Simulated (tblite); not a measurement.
Run record: tight-binding relaxation, `Cn1cccc1`.

Computed with GFN2-xTB geometry optimisation, gas phase (tblite 0.8.0). Start geometry: from a force field or distance geometry. A driver script takes a list of jobs; this job's settings line and coordinates (Å) are shown.

Input:
```
{"job": {"kind": "relax", "xc": "GFN2-xTB", "basis": "xTB"}, "charge": 0, "multiplicity": 1}
C      1.867500     0.013000     0.248800
N      0.422600     0.008300     0.046500
C     -0.344800    -1.123500     0.020900
C     -1.658600    -0.713400    -0.190500
C     -1.659900     0.690200    -0.259900
C     -0.360400     1.113000    -0.119900
H      2.146400     0.950600     0.740500
H      2.340400    -0.052800    -0.727200
H      2.147100    -0.837100     0.877300
H      0.068700    -2.108700     0.137600
H     -2.518000    -1.378900    -0.260200
H     -2.520400     1.329900    -0.420400
H      0.065100     2.109900    -0.111300
```

Output:
```
step      E/eV     max force
  0    -467.65769    1.405
  1    -467.69335    0.611
  2    -467.70780    0.336
  3    -467.71597    0.153
  4    -467.71666    0.060
  5    -467.71699    0.061
  6    -467.71728    0.043
  7    -467.71744    0.026
  8    -467.71750    0.016
  9    -467.71753    0.012
 10    -467.71755    0.012
 11    -467.71757    0.013
 12    -467.71759    0.012
 13    -467.71761    0.016
 14    -467.71762    0.016
 15    -467.71764    0.013
 16    -467.71766    0.012
 17    -467.71768    0.012
 18    -467.71770    0.014
 19    -467.71772    0.017
 20    -467.71774    0.013
 21    -467.71776    0.008
```

«max force» is the largest atomic force in eV/Å.

**Question.** From which step on does the largest force stay under 0.1 eV/Å, and how much energy is left to gain from there?

**Answer.** From step 4 (0.060 eV/Å), 1.1 meV above the end.

Main results: energy lowered by 1.4 kcal/mol over 21 steps; largest atomic force 0.008 eV/Å at the end.

**Question.** Where do the atoms end?

**Answer.** 0.021 Å rms from the input after alignment:
```
atom  x, y, z in Å
C1     1.8465    0.0166    0.2412
N2     0.4215    0.0053    0.0766
C3    -0.3600   -1.1044    0.0235
C4    -1.6555   -0.7180   -0.1878
C5    -1.6574    0.6869   -0.2706
C6    -0.3629    1.0989   -0.1065
H7     2.1556    0.9414    0.7287
H8     2.3566   -0.0552   -0.7251
H9     2.1553   -0.8269    0.8589
H10    0.0595   -2.0845    0.1430
H11   -2.5073   -1.3639   -0.2692
H12   -2.5106    1.3167   -0.4279
H13    0.0541    2.0875   -0.1027
```

Hardware: one thread of an Arm Neoverse V2, no GPU (shared host). Cost: under 0.1 s wall.
Labels such as C1 count atoms from 1, the log's own numbers from 0.
